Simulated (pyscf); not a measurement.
Thermochemistry of product channels of `[OH][SiH3]` + `[F][C]([F])[F]` [doublet] on the doublet surface, in kJ/mol, from ωB97M-D3(BJ)/def2-TZVP energies (ideal gas, 1 atm, RRHO with modes under 100 cm⁻¹ raised to 100, one conformer, R ln 2 for chiral ones without a mode under 150 cm⁻¹). Optimised with ωB97X-D3(BJ)/def2-SVP in PySCF.

```
products                                          ΔE  ΔH(298 K)  ΔG(600 K)  ΔG(900 K)
---------------------------------------------  -----  ---------  ---------  ---------
`[F][C]([F])([F])[O][SiH3]` + `[H]` [doublet]  +21.7       +8.4      +46.7      +62.1
`[F][C]([F])[O][SiH3]` [doublet] + `[FH]`      -12.6      -13.1       -5.3       -3.2
```

These are energies of the channels, which say nothing of barriers.
